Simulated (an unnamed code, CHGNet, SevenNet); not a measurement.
# HgI2 (P4₂/nmc, No. 137): volume per atom by level of theory

No measured value is used here.

```
level (code)              value (Å³/atom)
------------------------  ---------------
CHGNet-r²SCAN (CHGNet)                  …
SevenNet-0 (SevenNet)               46.04
SevenNet-l3i5 (SevenNet)            47.50
LDA (unnamed code)                        37.20
PBE (unnamed code)                        47.28
PBEsol (unnamed code)                         …
PBE-D3(BJ) (unnamed code)                 40.11
PBE-D4 (unnamed code)                         …
r²SCAN (unnamed code)                     42.93
r²SCAN-D4 (unnamed code)                  41.31
r²SCAN+rVV10 (unnamed code)               40.21
```

Problem. Fill in the missing entries.

Solution. 
- CHGNet-r²SCAN (CHGNet), value (Å³/atom): 43.04
- PBEsol (unnamed code), value (Å³/atom): 39.99
- PBE-D4 (unnamed code), value (Å³/atom): 39.87

Density-functional levels without +SOC have no spin–orbit coupling. CHGNet-r²SCAN, SevenNet-0, SevenNet-l3i5, LDA, PBE, PBEsol, PBE-D3(BJ), PBE-D4, r²SCAN, r²SCAN-D4, r²SCAN+rVV10: the relaxation could not lower the start's symmetry, so the cell can be a saddle point above a distorted one. The unnamed code's density-functional and Hartree–Fock values are scalar-relativistic unless marked +SOC, with PAW data made under PBE.

Machine-learned potentials (CHGNet-r²SCAN, SevenNet-0, SevenNet-l3i5) are trained on DFT data, which may include these solids.
